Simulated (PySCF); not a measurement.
Predicted microwave data (PySCF, PBE0-D3(BJ)/def2-SVP geometry optimisation, gas phase) for one isomer of C5H7F:

| Item | Value |
| --- | --- |
| Rotational constants | A = 6121, B = 3536, C = 3439 MHz |
| Dipole components | \|μa\| = 1.07 D, \|μb\| = 1.33 D, \|μc\| = 0.00 D |
| Inertial defect | -78.55 u·Å² |
| κ | -0.93 |

Question: Which candidate fits, each taken in the one conformer that was computed?
A. `F[C@H]1[C@H]2CC[C@@H]12`
B. `[C@H]1(F)[C@]2([C@@H]1C2)C`
C. `[C@@H]12[C@@H]([C@@H](C1)F)C2`
D. `[CH2:1]=[CH:2][CH:3]([F:4])[CH:5]=[CH2:6]` with C1–C2–C3–F4 1°, C2–C3–C5–C6 121°

Answer: A. It is F[C@H]1[C@H]2CC[C@@H]12, a near-prolate asymmetric top, point group Cs. The candidates at the same level (rigid rotor, commonest isotopes):

```csv
SMILES,A (MHz),B (MHz),C (MHz),μa (D),μb (D),μc (D),Δ (u·Å²),point group,rotor
F[C@H]1[C@H]2CC[C@@H]12,6121,3536,3439,1.07,1.33,0.00,-78.55,Cs,near-prolate asymmetric top
F[C@@H]1C[C@@H]2C[C@@H]21,6565,3563,2961,1.48,0.73,0.90,-48.18,C1,asymmetric top
C[C@@]12C[C@@H]1[C@H]2F,5402,3728,2551,1.45,0.11,0.14,-31.03,C1,asymmetric top
C=CC(F)C=C,6770,2479,2138,0.00,1.41,0.58,-42.15,Cs,asymmetric top
```

`C[C@@]12C[C@@H]1[C@H]2F` has C 26 % too low; `F[C@@H]1C[C@@H]2C[C@@H]21` has C 14 % too low; `C=CC(F)C=C` has C 38 % too low. In the right answer the mirror of this Cs structure is the ab plane, so μc vanishes by symmetry (the 0.03 D computed is a residue). No structure here is proved a minimum.

Cost: 4 timed runs behind this (PBE0-D3(BJ)/def2-SVP geometry optimisation; inputs of 13 atoms) took 16 to 94 s of wall time each, on one thread of Arm Neoverse N1 or Intel Xeon 6975P-C (where recorded). Some hosts were shared, so the times are rough.
